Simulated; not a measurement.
`OC/N=C\F` + `O=CO` → `O=COCO` + `N=CF`  (substitution at a C–N bond)

Program: an electronic-structure code. Geometries: PBE0-D4/def2-TZVP. ΔE: electronic, gas phase. CCSD(T)/CBS adds triple-zeta CCSD(T) − MP2 to the extrapolated MP2 energy (def2 sets, frozen cores). This one scheme is used for every species. Each species was taken in one conformer, which may not be the lowest.

```tsv
level	ΔE (kJ/mol)
CCSD/def2-TZVPP	-0.7
MP2/CBS(def2)	3.1
```

Task: What does CCSD(T)/CBS give? (Estimate.)

Result: The calculation gave: 0.0 kJ/mol. The listed levels differ from it by -0.7, 3.1 kJ/mol.

Largest T1 diagnostic among the species: 0.016.

Leaving LDA and LC-ωPBE aside and taking each functional with its dispersion term where it has one, the values, not all of them listed here, spread over 5.7 kJ/mol, from B97M-V to PBE-D4. LDA lies −3.7 kJ/mol from PBE without D4. From BLYP to BHLYP (50 % exact exchange), in def2-TZVPP and without D4, ΔE moves by −4.0 kJ/mol.

CCSD(T)/CBS has its own doubt, a few kJ/mol and more with outer-core shells, so smaller differences from it don't rank the levels.

Wall times of runs on species here (5 to 9 atoms): PBE-D4/def2-TZVPP single point (4 runs), 0.8 to 5 s each; PBE0-D4/def2-TZVP vibrational analysis (4 runs), 18 s to 4.2 min each. They ran on 2 threads of various AMD EPYC, Arm Neoverse and Intel Xeon processors. The hosts were shared, so the times are rough. The program was a development build.
